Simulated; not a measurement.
A run for the program: R-CCSD(T)/aug-cc-pVDZ on CH5N (SMILES CN) with ghost functions, monomers drawn apart or pushed together.

Input:
```yaml
crystal:
  periodic: [false, false, false]
  atoms:
    - {symbol: C, position_ang: [-0.62164125, 0.55645618, 6.16162137]}
    - {symbol: N, position_ang: [0.56026108, -0.26193375, 5.90614358]}
    - {symbol: H, position_ang: [-0.76388782, 0.66552509, 7.23821074]}
    - {symbol: H, position_ang: [-1.50238242, 0.04740722, 5.76726418]}
    - {symbol: H, position_ang: [-0.59538816, 1.56639149, 5.72548512]}
    - {symbol: H, position_ang: [1.39494191, 0.19184971, 6.25683723]}
    - {symbol: H, position_ang: [0.68666081, -0.39421831, 4.90981324]}
basis:
  gaussian:
    orbitals: aug-cc-pVDZ
    ghost_atoms:
      - {symbol: C, position_ang: [0.25606074, -0.65223593, 0.03552309]}
      - {symbol: C, position_ang: [-0.09763162, 0.42388681, 0.42229838]}
      - {symbol: H, position_ang: [0.56814363, -1.60838417, -0.30810510]}
      - {symbol: H, position_ang: [-0.41640434, 1.37658497, 0.76902826]}
magnetization: {spin_polarized: false}
correlation: {method: ccsd_t, electrons: outside_noble_gas}
scf: {lower_state_search: off}
```

Q: Predict the final total energy.

A: -95.6134 hartree (reference determinant -95.2307, T1 diagnostic 0.009).

Q: How many basis functions does it have, and what does it roughly cost on one machine?

A: 155 functions; around 16 core-seconds (rough).
